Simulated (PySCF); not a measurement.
# PS4 (-3): NMR shifts and electronic excitations in gas and solvents, part 2 of 2

PySCF 2.14.0. Atoms count from 0.

### 7 Shielding tensors: wB97X-D/pcSseg-1 in chloroform

The job: settings as JSON, then the geometry in Å.

```
{"job": {"kind": "nmr", "xc": "wB97X-D", "basis": "pcSseg-1", "solvent": "chloroform", "pop": false}, "charge": -3, "multiplicity": 1}
S      0.090133    -0.288589     2.138062
P      0.031295     0.060074     0.065750
S     -0.186898     2.120565    -0.290567
S      1.817052    -0.621768    -0.808760
S     -1.598410    -0.967256    -0.775992
```

Level: GIAO wB97X-D/pcSseg-1 NMR shielding, non-relativistic, IEF-PCM chloroform.

What it wrote:

```text
coarse grid: 8120 points
cycle   1  E = -1934.1952686365  dE = -2.359e-03  |g| = 7.232e-01  |ddm| = 2.659e+00
cycle   2  E = -1934.2613385836  dE = -6.607e-02  |g| = 6.678e-01  |ddm| = 1.765e+00
cycle   3  E = -1934.3580445858  dE = -9.671e-02  |g| = 8.971e-02  |ddm| = 7.582e-01
cycle   4  E = -1934.3601735120  dE = -2.129e-03  |g| = 2.997e-02  |ddm| = 1.454e-01
cycle   5  E = -1934.3604109146  dE = -2.374e-04  |g| = 3.491e-03  |ddm| = 4.099e-02
cycle   6  E = -1934.3604190611  dE = -8.147e-06  |g| = 6.356e-04  |ddm| = 1.096e-02
final grid: 58912 points
cycle   7  E = -1934.4005266572  dE = -4.980e-05  |g| = 6.006e-03  |ddm| = 2.558e-02
cycle   8  E = -1934.4005281969  dE = -1.540e-06  |g| = 4.383e-03  |ddm| = 8.495e-03
cycle   9  E = -1934.4005319664  dE = -3.770e-06  |g| = 8.619e-04  |ddm| = 5.241e-03
cycle  10  E = -1934.4005321728  dE = -2.064e-07  |g| = 1.455e-04  |ddm| = 1.038e-03
cycle  11  E = -1934.4005321882  dE = -1.531e-08  |g| = 3.912e-05  |ddm| = 5.311e-04
cycle  12  E = -1934.4005321893  dE = -1.147e-09  |g| = 1.071e-05  |ddm| = 1.502e-04
cycle  13  E = -1934.4005321894  dE = -1.264e-10  |g| = 4.449e-06  |ddm| = 6.683e-05
converged SCF energy = -1934.4005321894

GIAO shielding tensors (ppm)
atom      isotropic    diamagn.    paramagn.     s11        s22        s33       span
  0 S      293.342    1058.167    -764.825     48.960     51.944    779.122    730.162
  1 P      122.890     957.324    -834.433    121.936    122.599    124.136      2.200
  2 S      293.156    1058.178    -765.023     48.494     51.312    779.662    731.168
  3 S      293.926    1058.214    -764.288     49.616     53.031    779.130    729.514
  4 S      293.410    1058.256    -764.846     49.137     51.678    779.416    730.279
```

Run time: 9.3 s. Hardware: 1 thread of Arm Neoverse V1, shared host; peak memory 0.76 GiB.

Key values: δ S0 200, P1 457.3 ppm (means over like atoms).

### 8 Excited states and response: CAM-B3LYP/def2-SVPD

The job: settings as JSON, then the geometry in Å.

```
{"job": {"kind": "uv", "xc": "CAM-B3LYP", "basis": "def2-SVPD", "dynamic": true, "nstates": 6, "ntriplets": 0}, "charge": -3, "multiplicity": 1}
S      0.090133    -0.288589     2.138062
P      0.031295     0.060074     0.065750
S     -0.186898     2.120565    -0.290567
S      1.817052    -0.621768    -0.808760
S     -1.598410    -0.967256    -0.775992
```

With the program's defaults for keys left out, this is: TDDFT CAM-B3LYP/def2-SVPD, vertical, gas phase, core orbitals frozen in the response.

What it wrote:

```text
coarse grid: 8120 points
cycle   1  E = -1933.1000117309  dE =  5.359e-01  |g| = 6.510e-01  |ddm| = 2.955e+00
cycle   2  E = -1933.1773826057  dE = -7.737e-02  |g| = 6.095e-01  |ddm| = 3.323e+00
cycle   3  E = -1933.2888135813  dE = -1.114e-01  |g| = 2.611e-02  |ddm| = 1.486e+00
cycle   4  E = -1933.2890435182  dE = -2.299e-04  |g| = 1.818e-02  |ddm| = 1.057e-01
cycle   5  E = -1933.2891337956  dE = -9.028e-05  |g| = 8.160e-03  |ddm| = 3.784e-02
cycle   6  E = -1933.2891591416  dE = -2.535e-05  |g| = 6.956e-04  |ddm| = 1.424e-02
cycle   7  E = -1933.2891594559  dE = -3.143e-07  |g| = 1.756e-04  |ddm| = 2.524e-03
final grid: 58912 points
cycle   8  E = -1933.4664972130  dE = -2.076e-06  |g| = 5.513e-04  |ddm| = 1.309e-02
cycle   9  E = -1933.4664971720  dE =  4.100e-08  |g| = 7.060e-04  |ddm| = 2.105e-03
cycle  10  E = -1933.4664973282  dE = -1.562e-07  |g| = 6.838e-05  |ddm| = 9.832e-04
cycle  11  E = -1933.4664973303  dE = -2.103e-09  |g| = 3.201e-05  |ddm| = 2.259e-04
cycle  12  E = -1933.4664973307  dE = -4.347e-10  |g| = 9.627e-06  |ddm| = 8.197e-05
converged SCF energy = -1933.4664973307

Static polarisability (au): isotropic 201.333, principal 201.282 201.353 201.363

Singlet excitations
state   eV       nm        f      main configurations
  1   2.6443    468.9   0.00001   H->L+3 0.65
  2   2.6469    468.4   0.00001   H-1->L+3 0.62, H-2->L+2 0.09
  3   2.6476    468.3   0.00001   H-2->L+3 0.63, H-1->L+2 0.09, H->L+1 0.09
  4   2.7532    450.3   0.00002   H->L+2 0.49, H-1->L+1 0.23, H-2->L 0.09
  5   2.7556    449.9   0.00001   H-2->L 0.34, H-1->L 0.12, H-1->L+1 0.11
  6   2.7976    443.2   0.04010   H->L+2 0.21, H-1->L+2 0.18, H->L+1 0.17
```

Wall time 11 s (1 thread of Arm Neoverse V1, shared host); peak memory 0.61 GiB.

The orbitals next to the gap, with their largest atomic shares:

```tsv
orbital	eV	atoms
HOMO−3	4.13	S3 26 %, S0 25 %, S4 21 %
HOMO−2	5.16	S4 35 %, S3 29 %, S0 24 %
HOMO−1	5.16	S3 37 %, S0 30 %, S2 27 %
HOMO	5.16	S2 37 %, S4 33 %, S0 21 %
LUMO	10.16	S3 46 %, S2 24 %, S4 20 %
LUMO+1	10.16	S0 52 %, S4 22 %, S3 19 %
LUMO+2	10.16	S2 44 %, S4 32 %, S0 14 %
```

With each of the 6 states as a Gaussian band of 0.4 eV half-width at 1/e, the curve within the window shown has maxima at 443 nm (ε 1,600) L/(mol cm). Beyond the last state computed it falls off for lack of states. The curve at chosen wavelengths:

(nm, ε (L/mol/cm)): (400, 926), (408, 1136), (416, 1325), (425, 1490), (433, 1585), (441, 1624), (449, 1612), (458, 1542), (466, 1443), (474, 1318), (482, 1180), (491, 1018), (499, 878), (507, 745), (515, 625), (524, 505), (532, 414), (540, 336), (548, 270), (557, 210), (565, 166), (573, 131), (581, 103), (590, 78), (598, 61), (606, 47)

Further results of this job:

```tsv
property	computed
polarisability (Å³)	29.83
HOMO–LUMO gap (eV)	5.00
−ε(HOMO) (eV)	-5.16
C6 with itself (au)	8846
```

### 9 TDDFT and polarisability: CAM-B3LYP/def2-SVPD in acetone

The job: settings as JSON, then the geometry in Å.

```
{"job": {"kind": "uv", "xc": "CAM-B3LYP", "basis": "def2-SVPD", "solvent": "acetone", "nstates": 6, "ntriplets": 0}, "charge": -3, "multiplicity": 1}
S      0.090133    -0.288589     2.138062
P      0.031295     0.060074     0.065750
S     -0.186898     2.120565    -0.290567
S      1.817052    -0.621768    -0.808760
S     -1.598410    -0.967256    -0.775992
```

Method: TDDFT CAM-B3LYP/def2-SVPD, vertical, IEF-PCM acetone (non-equilibrium linear response), core orbitals frozen in the response.

What it wrote:

```text
coarse grid: 8120 points
cycle   1  E = -1933.7557515551  dE = -1.194e-01  |g| = 6.532e-01  |ddm| = 2.952e+00
cycle   2  E = -1933.8064225506  dE = -5.067e-02  |g| = 6.086e-01  |ddm| = 2.071e+00
cycle   3  E = -1933.9050108159  dE = -9.859e-02  |g| = 9.068e-02  |ddm| = 1.017e+00
cycle   4  E = -1933.9075915711  dE = -2.581e-03  |g| = 2.049e-02  |ddm| = 1.534e-01
cycle   5  E = -1933.9077769869  dE = -1.854e-04  |g| = 2.735e-03  |ddm| = 4.524e-02
cycle   6  E = -1933.9077843308  dE = -7.344e-06  |g| = 4.634e-04  |ddm| = 1.354e-02
final grid: 58912 points
cycle   7  E = -1934.0850899529  dE = -2.299e-06  |g| = 6.339e-04  |ddm| = 1.285e-02
cycle   8  E = -1934.0850899732  dE = -2.033e-08  |g| = 7.049e-04  |ddm| = 2.118e-03
cycle   9  E = -1934.0850901268  dE = -1.536e-07  |g| = 6.038e-05  |ddm| = 1.040e-03
cycle  10  E = -1934.0850901304  dE = -3.605e-09  |g| = 1.777e-05  |ddm| = 2.637e-04
cycle  11  E = -1934.0850901307  dE = -2.751e-10  |g| = 4.333e-06  |ddm| = 7.241e-05
converged SCF energy = -1934.0850901307

Static polarisability (au): isotropic 253.223, principal 253.054 253.265 253.349

Singlet excitations
state   eV       nm        f      main configurations
  1   4.0834    303.6   0.00000   H->L 0.79, H->L+4 0.09
  2   4.0845    303.5   0.00000   H-1->L 0.79, H-1->L+4 0.09
  3   4.0859    303.4   0.00000   H-2->L 0.81, H-2->L+4 0.09
  4   4.9724    249.3   0.19064   H-4->L 0.41, H-1->L+3 0.08, H-5->L 0.08
  5   4.9732    249.3   0.19117   H-3->L 0.47
  6   4.9741    249.3   0.19164   H-5->L 0.39
```

Run time: 10 s. Hardware: 1 thread of Arm Neoverse V1, shared host; peak memory 0.61 GiB.

This run: HOMO -5.83 eV, LUMO 1.21 eV; lowest singlet 4.08 eV.

### 10 TDDFT and polarisability: CAM-B3LYP/def2-SVPD in chloroform

The job: settings as JSON, then the geometry in Å.

```
{"job": {"kind": "uv", "xc": "CAM-B3LYP", "basis": "def2-SVPD", "solvent": "chloroform", "nstates": 6, "ntriplets": 0}, "charge": -3, "multiplicity": 1}
S      0.090133    -0.288589     2.138062
P      0.031295     0.060074     0.065750
S     -0.186898     2.120565    -0.290567
S      1.817052    -0.621768    -0.808760
S     -1.598410    -0.967256    -0.775992
```

With the program's defaults for keys left out, this is: TDDFT CAM-B3LYP/def2-SVPD, vertical, IEF-PCM chloroform (non-equilibrium linear response), core orbitals frozen in the response.

What it wrote:

```text
coarse grid: 8120 points
cycle   1  E = -1933.6426959135  dE = -6.463e-03  |g| = 6.502e-01  |ddm| = 2.953e+00
cycle   2  E = -1933.7005086336  dE = -5.781e-02  |g| = 5.971e-01  |ddm| = 2.094e+00
cycle   3  E = -1933.7952094981  dE = -9.470e-02  |g| = 9.189e-02  |ddm| = 1.011e+00
cycle   4  E = -1933.7978311944  dE = -2.622e-03  |g| = 2.271e-02  |ddm| = 1.507e-01
cycle   5  E = -1933.7980469227  dE = -2.157e-04  |g| = 2.793e-03  |ddm| = 4.964e-02
cycle   6  E = -1933.7980540802  dE = -7.158e-06  |g| = 4.346e-04  |ddm| = 1.388e-02
final grid: 58912 points
cycle   7  E = -1933.9753624225  dE = -2.267e-06  |g| = 6.473e-04  |ddm| = 1.282e-02
cycle   8  E = -1933.9753624214  dE =  1.143e-09  |g| = 7.535e-04  |ddm| = 2.168e-03
cycle   9  E = -1933.9753625973  dE = -1.759e-07  |g| = 6.029e-05  |ddm| = 1.072e-03
cycle  10  E = -1933.9753626006  dE = -3.308e-09  |g| = 1.877e-05  |ddm| = 2.487e-04
cycle  11  E = -1933.9753626008  dE = -2.701e-10  |g| = 4.738e-06  |ddm| = 6.493e-05
converged SCF energy = -1933.9753626008

Static polarisability (au): isotropic 228.882, principal 228.694 228.934 229.019

Singlet excitations
state   eV       nm        f      main configurations
  1   3.8935    318.4   0.00000   H->L 0.61, H-1->L 0.21
  2   3.8940    318.4   0.00000   H-1->L 0.61, H->L 0.21
  3   3.8961    318.2   0.00000   H-2->L 0.82
  4   4.6905    264.3   0.00048   H->L+3 0.23, H-1->L+2 0.21, H-7->L 0.17
  5   4.6926    264.2   0.00087   H-2->L+1 0.30, H-6->L 0.17, H-1->L+2 0.09
  6   4.7040    263.6   0.21974   H-4->L 0.32, H-1->L+3 0.17, H->L+2 0.12
```

Run time: 10 s. Hardware: 1 thread of Arm Neoverse V1, shared host; peak memory 0.61 GiB.

This run: HOMO -3.87 eV, LUMO 2.86 eV; lowest singlet 3.89 eV.

### 11 Side by side: NMR shifts

Shifts (ppm), means over like atoms, with basis size and wall time:

```tsv
run	S0	P1	functions	time
PBE0/pcSseg-1 in acetone	223	447.5	120	7.7 s
PBE0/pcSseg-1 in chloroform	224	450.1	120	6.6 s
PBE0/pcSseg-1 in tetrahydrofuran	224	448.9	120	6.5 s
WP04/pcSseg-1 in chloroform	250	443.9	120	6.5 s
wB97X-D/pcSseg-1 in chloroform	200	457.3	120	9.3 s
```

### 12 Run by run: electronic excitations

Excitations and ground-state properties, with basis size and wall time:

```tsv
run	lowest singlet (eV)	brightest (eV)	f	gap (eV)	α (Å³)	functions	time
CAM-B3LYP/def2-SVPD	2.64	2.80	0.040	5.00	29.83	132	11 s
CAM-B3LYP/def2-SVPD in acetone	4.08	4.97	0.192	7.04	37.52	132	10 s
CAM-B3LYP/def2-SVPD in chloroform	3.89	4.70	0.220	6.73	33.92	132	10 s
```

The continuum's effect on the ground state:

```tsv
solvent	ε	polarisation energy (Eh)
chloroform	4.71	-0.5208
acetone	20.49	-0.6365
```

### 13 Summary of results

The summary covers parts 1 to 2.

| quantity | value |
| --- | --- |
| point group | Td |
| rotational constants (main isotopes) | 1.34, 1.34, 1.34 GHz |
| 33S shifts against CS2 (PBE0/pcSseg-1, acetone, means over atoms taken as alike) | 223 ppm |
| 31P shifts against PH3 (PBE0/pcSseg-1, acetone) | 447.5 ppm |
| lowest singlet (CAM-B3LYP/def2-SVPD) | 2.64 eV (469 nm), f = 0.000 |
| brightest single state of those computed | state 6, 2.80 eV, f = 0.040 |
| range of the shift of P1 (PBE0/pcSseg-1 runs) | 447.5 to 450.1 ppm |
| range of the lowest singlet | 2.64 to 4.08 eV |

What this shows: Over 2 steps the energy fell by 0.056 eV; of the close pairs, P1–S4 changed most, 2.056 to 2.102 Å. No frequency check was run at this level, so the end point may be a saddle. At PBE0/pcSseg-1: Shielding is most anisotropic at S0, S2, S3, S4 (span 720 ppm, paramagnetic term -786 ppm). The first singlet state (HOMO→LUMO+3 0.65) lies at 2.64 eV and is dark; of the 6 states computed, the strongest absorption comes from state 6 at 2.80 eV (the last computed, so partners may be missing). State 6 absorbs in the visible (443 nm). The lowest singlet lies above −ε(HOMO); no detachment energy was computed, so the anion's states may not be bound. At one level, PBE0/pcSseg-1: In ppm, P1 moves most: its shift spreads over 2.6 ppm, from 447.5 (PBE0/pcSseg-1 in acetone) to 450.1 (PBE0/pcSseg-1 in chloroform). The lowest singlet runs from 2.64 eV (CAM-B3LYP/def2-SVPD) to 4.08 eV (CAM-B3LYP/def2-SVPD in acetone), while the orbital gap spans 5.00 to 7.04 eV. The lowest state need not be the same one in every run. The runs solved for a few states only, so the brightest column depends on that window. The continuum holds electrostatics alone: no hydrogen bonds to the solvent, and the gas-phase geometry is kept. At CAM-B3LYP/def2-SVPD the HOMO lies above zero (+5.16 eV), as often for anions in the gas phase: self-interaction error lifts it, or the electron is held by the finite basis alone; counter-ions and solvent are missing.
